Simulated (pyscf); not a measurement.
**Routes from `[ClH]` + `[OH][Hf]([Cl])([Cl])[Cl]`**

Candidate steps break at most two bonds and form at most two. Each was searched with GFN2-xTB (tblite) first. PySCF, gas phase, ωB97X-D3(BJ)/def2-SVP geometries. Energies: ωB97M-D3(BJ)/def2-TZVP, kcal/mol, from the separated reactants, singlet surface; ΔG‡ with ideal gas, 1 atm, RRHO with modes under 100 cm⁻¹ raised to 100, one conformer, R ln 2 for chiral ones without a mode under 150 cm⁻¹.

```
products                                type  ΔE‡    ΔE  ΔG‡ 298 K  ΔG‡ 900 K  ν‡ (cm⁻¹)
----------------------  --------------------  ---  ----  ---------  ---------  ---------
Cl–Hf(Cl)(Cl)–Cl + H₂O  four-centre exchange  1.7  -2.8       11.5       32.8       463i
HO–Hf(Cl)(Cl)–Cl + HCl  four-centre exchange  7.5   0.0       16.4       37.5       430i
```

Row 1: On the reactant side the descent ends in an adduct with a Cl–Hf contact, 5.9 kcal/mol under the separated species and 3.0 kcal/mol under the saddle at ωB97X-D3(BJ)/def2-TZVP. On the product side the descent ends in an adduct with a Hf–O contact, 17.3 kcal/mol under the separated species and 20.6 kcal/mol under the saddle at ωB97X-D3(BJ)/def2-TZVP. Row 2: On the reactant side the descent ends in an adduct with a Cl–Hf contact, 5.8 kcal/mol under the separated species and 8.4 kcal/mol under the saddle at ωB97X-D3(BJ)/def2-TZVP. On the product side the descent ends in an adduct with a Cl–Hf contact, 5.9 kcal/mol under the separated species and 8.5 kcal/mol under the saddle at ωB97X-D3(BJ)/def2-TZVP. 

Plain bond fissions and candidates not yet searched are not listed, and one of them may be faster. Each barrier is that of the saddle found; lower ones may exist. Elements past Kr carry the def2 core potentials, without spin-orbit coupling.
